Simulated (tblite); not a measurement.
Compound: C3H5Cl (charge +1 and doublet state).
Geometry (GFN2-xTB, Å), atoms numbered from 1 in this order:
```
atom  x, y, z in Å
C1    -1.2660   -0.1947    0.5928
C2    -0.3415    0.4632   -0.1319
C3     1.0321    0.0225   -0.4086
Cl4    1.6729   -1.2988    0.5692
H5    -2.2117    0.2583    0.8494
H6    -1.1099   -1.2092    0.9333
H7    -0.6036    1.4063   -0.6045
H8     1.7529    0.8558   -0.3580
H9     1.0884   -0.2975   -1.4669
```

Computed values, GFN2-xTB/tblite, gas phase, harmonic and unscaled. The method is semi-empirical: single wavenumbers can be off by several per cent or more. One conformer, not necessarily the lowest. Open shells enter through the occupations alone, without spin polarisation, and single modes of such species can be off by tens of per cent.

Harmonic wavenumbers (cm⁻¹): 127.2, 204.3, 434.3, 512.8, 623.1, 723.6, 844.3, 914.3, 942.6, 976.6, 1042.9, 1182.0, 1223.8, 1235.2, 1333.5, 1513.5, 2767.1, 2843.2, 3007.0, 3063.9, 3103.2.

A = 14049, B = 3725, C = 3010 MHz; mass 76.008 u (most abundant isotopes); point group C1, symmetry number 1; spin multiplicity 2.

What is the zero-point energy?

Half the sum of the wavenumbers: 14309 cm⁻¹ = 171.18 kJ/mol.

Entropy at 500 K, 1 bar (ideal gas, RRHO, classical rotation)?

Translation 173.61, rotation 111.58, vibration 66.42, spin (R ln 2) 5.76: S = 357.4 J/(mol K).

And Cp and H(500 K) − H(0)?

Cp = 114.68 J/(mol K), of which vibrations give 81.42 (their classical limit is 21 R = 174.6); H(500 K) − H(0) = 35.77 kJ/mol without the zero-point energy, 19.14 from vibrations.

What must be added to the electronic energy to get the Gibbs energy at 500 K and 1 bar?

ZPE + [H(500 K) − H(0)] − T·S = 171.18 + 35.77 − 178.69 = 28.26 kJ/mol.

Blend soft modes into free rotors: weight 1/[1 + (100 cm⁻¹/ν̃)⁴] for the oscillator and the rest for a rotor with moment μB/(μ + B), μ = h/(8π²ν), B = 10⁻⁴⁴ kg m². What vibrational entropy results?

65.33 J/(mol K) in place of 66.42, which changes −T·S at 500 K by +0.54 kJ/mol.

Which modes carry the vibrational entropy at 500 K?

127.2 cm⁻¹: 16.72; 204.3 cm⁻¹: 12.85; 434.3 cm⁻¹: 6.98; 512.8 cm⁻¹: 5.80; 623.1 cm⁻¹: 4.49; 723.6 cm⁻¹: 3.57 J/(mol K); the other 15 give 16.01 together.

How do the functions run with temperature in this model?

| T (K) | S (J/(mol K)) | Cp (J/(mol K)) | H − H(0) (kJ/mol) | G − H(0) (kJ/mol) | ln q(vib) |
| --- | --- | --- | --- | --- | --- |
| 50 | 215.6 | 37.1 | 1.71 | -9.07 | 0.03 |
| 100 | 243.8 | 44.9 | 3.77 | -20.61 | 0.23 |
| 298.15 | 307.2 | 80.0 | 15.90 | -75.71 | 1.61 |
| 373.15 | 326.8 | 94.4 | 22.45 | -99.49 | 2.24 |
| 750 | 409.4 | 141.7 | 68.10 | -238.97 | 5.71 |
| 1000 | 452.8 | 159.3 | 105.86 | -346.90 | 7.96 |

q(vib) and H(0) count from the zero-point level.

Hindered rotation and anharmonicity are outside this model. Other conformers, if any are populated, would add a mixing term that is left out. The structure is chiral; the term R ln 2 for an equal mix with its mirror image is left out.

On an Intel Xeon 6975P-C with one thread, no GPU, on a shared host, this took 0.1 s of wall time. This covers the Hessian and the dipole derivatives.
